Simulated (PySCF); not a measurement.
# BPH3Cl (SMILES PBCl): HF/cc-pVDZ-F12 (density fitting with cc-pvtz-jkfit)

Aim: the vertical singlet–triplet gap of BPH3Cl at HF/cc-pVDZ-F12 (density fitting with cc-pvtz-jkfit), from 2 runs. 

Program for the calculation: PySCF 2.14.0.

3 further runs of the same task are left out: 1 that didn't finish, 2 set aside as unsound or not needed.

### Step 1. The system as given

BPH3Cl: 6 atoms, total charge 0, spin state singlet. SMILES: `PBCl`. The shape is that of a GFN2-xTB optimisation. This is one conformer, not always the lowest.

Bond lengths: P1–B2 1.884 Å, B2–Cl3 1.695 Å, P1–H4 1.380 Å, P1–H5 1.379 Å, B2–H6 1.173 Å. Angles: P1–B2–Cl3 120.0°, P1–B2–H6 120.9°, Cl3–B2–H6 118.6°, B2–P1–H4 100.2°, B2–P1–H5 98.8°, H4–P1–H5 96.0°.

### Step 2. The stability of the SCF solution at HF/cc-pVDZ-F12 (density fitting with cc-pvtz-jkfit)

calc.py

```python
from pyscf import gto

mol = gto.M(
    atom='''
P
B 1 1.884182
Cl 2 1.695166 1 120.04083
H 1 1.379723 2 100.18986 3 41.78117
H 1 1.379484 4 95.98402 2 -100.04143
H 2 1.173216 3 118.64432 1 -172.41579
''',
    verbose=4,
    max_memory=1860,
    basis='cc-pvdz-f12',
    spin=0,
)

myscf = mol.RHF()
myscf = myscf.density_fit(auxbasis='cc-pvtz-jkfit')
myscf.kernel()

energy = myscf.e_tot
print('E = %.10f Eh' % energy)
mo_i, mo_e, stable_i, stable_e = myscf.stability(internal=True, external=True, return_status=True)
print('stable: internal', stable_i, 'external', stable_e)
```

Launch:

```bash
OMP_NUM_THREADS=1 python calc.py
```

The program printed:

```text
PySCF version 2.14.0

[... 63 lines left out ...]
converged SCF energy = -826.737978905937
[... 7 lines left out ...]
stable: internal True external True
```

Run time: 72 s. Hardware: 1 thread of Arm Neoverse V1, shared host; peak memory 0.22 GiB.

### Step 3. The triplet

calc.py

```python
from pyscf import gto

system = gto.M(
    atom='''
P
B 1 1.884182
Cl 2 1.695166 1 120.04083
H 1 1.379723 2 100.18986 3 41.78117
H 1 1.379484 4 95.98402 2 -100.04143
H 2 1.173216 3 118.64432 1 -172.41579
''',
    max_memory=1860,
    verbose=4,
    basis='cc-pvdz-f12',
    spin=2,
)

hf = system.UHF()
hf = hf.density_fit(auxbasis='cc-pvtz-jkfit')
hf.kernel()
if not hf.converged:
    hf = hf.newton().run(hf.mo_coeff, hf.mo_occ)

e_final = hf.e_tot
print('Final energy', e_final)
mo_i, mo_e, stable_i, stable_e = hf.stability(internal=True, external=True, return_status=True)
print('stable: internal', stable_i, 'external', stable_e)
```

Launch:

```bash
OMP_NUM_THREADS=1 python calc.py
```

The program printed:

```text
PySCF version 2.14.0

[... 42 lines left out ...]
WARN: HOMO 0.00521381848523816 >= LUMO -0.26914085342797
[... 66 lines left out ...]
converged SCF energy = -826.601536871244  <S^2> = 2.0196759  2S+1 = 3.0130887
Final energy -826.6015368712435
[... 6 lines left out ...]
stable: internal True external False
```

Wall time 1.8 min (1 thread of Arm Neoverse V1, shared host); peak memory 0.22 GiB.

### Step 4. Results

Level: HF/cc-pVDZ-F12 (density fitting with cc-pvtz-jkfit).

| quantity | value |
| --- | --- |
| singlet: total energy | -826.73798 Eh |
| singlet: dipole moment | 0.97 D |
| singlet: HOMO energy | -10.10 eV |
| singlet: LUMO energy | 1.17 eV |
| singlet: HOMO–LUMO gap | 11.27 eV |
| triplet: total energy | -826.60154 Eh |
| triplet: dipole moment | 4.91 D |
| triplet: HOMO energy (highest over α and β) | -6.27 eV |
| triplet: LUMO energy (lowest over α and β) | -1.63 eV |
| triplet: ⟨S²⟩ | 2.020 |
| vertical energy of the triplet above the singlet | 3.713 eV |

At this shape the triplet lies 3.71 eV (358 kJ/mol) above the singlet. Mulliken charges (triplet) run from -0.35 on B2 to +0.79 on P1; they depend strongly on the basis.
